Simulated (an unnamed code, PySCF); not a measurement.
System: carbon atom, C (charge 0, triplet).

Wanted: ionisation energy (to the doublet state of charge +1; each state is the SCF solution reached for its spin), in eV. Correlated levels leave the core frozen unless marked. UHF or UKS for open shells. Spin-orbit coupling is left out. No relativistic terms. Basis-set limits of correlation are two-point, X^-3; Hartree-Fock from the larger set. The bracket is a focal-point correction in the basis named.

```json
[
 {"level": "HF/def2-TZVPPD", "program": "unnamed code", "ionisation energy (eV)": "10.80", "minus last row": "-0.42"},
 {"level": "HF/aug-cc-pVQZ", "program": "unnamed code", "ionisation energy (eV)": "10.80", "minus last row": "-0.42"},
 {"level": "B2PLYP/def2-TZVPD", "program": "unnamed code", "ionisation energy (eV)": "11.34", "minus last row": "0.12"},
 {"level": "MP2/aug-cc-pVDZ", "program": "unnamed code", "ionisation energy (eV)": "11.14", "minus last row": "-0.08"},
 {"level": "MP2/aug-cc-pVTZ", "program": "unnamed code", "ionisation energy (eV)": "11.26", "minus last row": "0.04"},
 {"level": "MP2/def2-QZVPPD", "program": "unnamed code", "ionisation energy (eV)": "11.28", "minus last row": "0.06"},
 {"level": "MP2/CBS(def2-TZVPPD,def2-QZVPPD)", "program": "unnamed code", "ionisation energy (eV)": "11.30", "minus last row": "0.08"},
 {"level": "RI-MP2/def2-TZVPPD", "program": "unnamed code", "ionisation energy (eV)": "11.25", "minus last row": "0.03"},
 {"level": "RI-MP2/def2-QZVPPD", "program": "unnamed code", "ionisation energy (eV)": "11.28", "minus last row": "0.06"},
 {"level": "CCSD/def2-SVPD", "program": "unnamed code", "ionisation energy (eV)": "11.09", "minus last row": "-0.13"},
 {"level": "CCSD/def2-QZVPPD", "program": "unnamed code", "ionisation energy (eV)": "11.17", "minus last row": "-0.05"},
 {"level": "CCSD(T)/aug-cc-pVDZ", "program": "unnamed code", "ionisation energy (eV)": "11.07", "minus last row": "-0.15"},
 {"level": "CCSD(T)/def2-QZVPPD", "program": "unnamed code", "ionisation energy (eV)": "11.20", "minus last row": "-0.02"},
 {"level": "RI-MP2/CBS(aug-cc-pVTZ,aug-cc-pVQZ)+[CCSD(T)-MP2]/aug-cc-pVDZ", "program": "unnamed code", "ionisation energy (eV)": "11.22", "minus last row": "0.00"},
 {"level": "CCSD(T)/CBS(aug-cc-pVTZ,aug-cc-pVQZ)", "program": "unnamed code", "ionisation energy (eV)": "11.22", "minus last row": "0.00"}
]
```

For comparison, minus the highest occupied orbital energy (PySCF): 8.17 eV at MN15/def2-TZVPD, 6.55 eV at r2SCAN/def2-TZVPD, 6.13 eV at BP86/def2-TZVPD.

The unnamed code is a quantum-chemistry and plane-wave program.
